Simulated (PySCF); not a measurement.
A TDDFT job was run through a driver script with this input:

```
{"job": {"kind": "uv", "xc": "CAM-B3LYP", "basis": "def2-SVPD", "nstates": 8, "ntriplets": 3}, "charge": 0, "multiplicity": 1}
F      1.494812     0.963057     0.153709
C      0.686988    -0.092607     0.053170
C     -0.625299     0.034076    -0.056817
F     -1.313423     1.159052    -0.083519
F     -1.428275    -1.014487    -0.157408
H      1.188320    -1.047101     0.069290
```

Its output, with some lines taken out ([cut]):

```
coarse grid: 6056 points
cycle   1  E = -375.7759295930  dE =  8.257e-01  |g| = 7.171e-01  |ddm| = 2.905e+00
cycle   2  E = -375.7350108414  dE =  4.092e-02  |g| = 9.124e-01  |ddm| = 1.259e+00
cycle   3  E = -375.8701685868  dE = -1.352e-01  |g| = 6.341e-02  |ddm| = 6.771e-01
cycle   4  E = -375.8707303335  dE = -5.617e-04  |g| = 2.189e-02  |ddm| = 5.793e-02
cycle   5  E = -375.8708029379  dE = -7.260e-05  |g| = 9.908e-03  |ddm| = 2.545e-02
cycle   6  E = -375.8708184058  dE = -1.547e-05  |g| = 1.644e-03  |ddm| = 8.217e-03
cycle   7  E = -375.8708190064  dE = -6.007e-07  |g| = 4.061e-04  |ddm| = 2.755e-03
final grid: 62600 points
cycle   8  E = -375.9216984045  dE = -1.984e-05  |g| = 4.359e-03  |ddm| = 3.167e-02
cycle   9  E = -375.9216966796  dE =  1.725e-06  |g| = 5.517e-03  |ddm| = 6.213e-03
cycle  10  E = -375.9217014190  dE = -4.739e-06  |g| = 1.100e-04  |ddm| = 3.403e-03
cycle  11  E = -375.9217014215  dE = -2.493e-09  |g| = 6.001e-05  |ddm| = 2.160e-04
cycle  12  E = -375.9217014221  dE = -5.600e-10  |g| = 2.754e-05  |ddm| = 6.566e-05
converged SCF energy = -375.9217014221

[cut]

Singlet excitations
state   eV       nm        f      main configurations
[cut]
[cut]
[cut]
  4   8.4002    147.6   0.00014   H->L+3 0.81, H->L+2 0.13
  5   9.4438    131.3   0.00756   H->L+4 0.73, H->L+8 0.11
[cut]
  7  10.0377    123.5   0.00190   H-1->L+1 0.94
  8  10.3429    119.9   0.00030   H->L+6 0.84

[cut]
```

Method: PySCF 2.14.0, density-fitted response routines, TDDFT CAM-B3LYP/def2-SVPD, vertical, gas phase, core orbitals frozen in the response. Isolated species at its GFN2-xTB geometry, gas phase.

Task: Restore the lines that were cut, in order.

Result: 
```
Static polarisability (au): isotropic 28.273, principal 20.484 27.246 37.089
  1   6.6772    185.7   0.01300   H->L 0.72, H->L+2 0.15
  2   7.4197    167.1   0.00896   H->L+2 0.60, H->L 0.24
  3   7.9240    156.5   0.35148   H->L+1 0.96
  6   9.7309    127.4   0.01253   H->L+5 0.98
Triplet excitations (Tamm-Dancoff, eV): 4.5337 6.2561 7.0514
```

Task: What transition dipole goes with state 3?

Result: |μ|² = 3f / (2ΔE) = 3 × 0.3515 / (2 × 0.2912) ≈ 1.810 au, so |μ| = 3.42 D.

Task: What is the gap between the lowest singlet and the lowest triplet?

Result: 6.6772 − 4.5337 = 2.1435 eV (full response against Tamm–Dancoff).

Task: What share of the summed oscillator strength falls to the strongest level in this window?

Result: State 3 at 156 nm: 0.3515 of 0.3959, or 89%.

Task: Write the structure that the coordinates describe.

Result: `FC=C(F)F` (C2HF3), point group Cs.

The SCF starts on a coarse grid; the energy jumps when the final grid takes over, and dE counts afresh there. H and L stand for HOMO and LUMO.

Time: 6.7 s of wall time. Hardware: one thread, x86-64 server, shared host.
